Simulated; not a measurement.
Input file:

```yaml
crystal:
  periodic: [false, false, false]
  atoms:
    - {symbol: Ga, position_ang: [0.000000, 0.000000, 0.000000]}
    - {symbol: Na, position_ang: [0.000000, 0.000000, 3.394200]}
basis:
  gaussian: {orbitals: cc-pVQZ, occupation: {up: {"A1": 12, "A2": 1, "B1": 4, "B2": 5}, down: {"A1": 10, "A2": 1, "B1": 4, "B2": 4}}}
total_charge: 1
magnetization: {spin_polarized: false, initial_magnetization: 3}
correlation: {method: fci, electrons: outside_noble_gas}
```

```sh
$ dft run in.yaml --threads 1 --pin off --events-out ev --progress --plain --max-ram 2393MiB
```

Output:

```
1373 factors; integrals over basis functions are off by at most 1.6e-7 eV
mean field evaluation 1: about -56730.9933 eV, gradient 5.4e0 eV
mean field evaluation 2: about -56731.5333 eV, gradient 4.9e-1 eV
mean field evaluation 4: about -56731.5673 eV, gradient 1.3e-2 eV
mean field evaluation 8: about -56731.5673 eV, gradient 2.6e-6 eV
mean field -56731.56731941 eV, -2084.8466449509 hartree, gradient 2.1e-6 eV, S^2 3.750000; 0 other end points of the search recorded, 0 dependent functions left out
mean field evaluation 16: about -56731.6060 eV, gradient 2.2e-1 eV
mean field evaluation 32: about -56730.8677 eV, gradient 3.9e-1 eV
19 core orbitals not correlated: weight in the atoms' cores, before any rotation towards them, 1.000 or more for the frozen orbitals, at most 0.000 for the correlated occupied ones
reference -56731.56731941 eV, -2084.8466449509 hartree; 3, 0 occupied and 105, 108 virtual orbitals, 1373 factors
Error: with vectors over 52066 determinants and the model space of their search the run needs 2.62 GiB of the host's memory, and 2.33 GiB are given
refused for memory
```

The run gave no result to rely on (out of memory).

Ran on 1 thread of Arm Neoverse V2, shared host: 15 s wall, 0.6 GiB peak host memory.
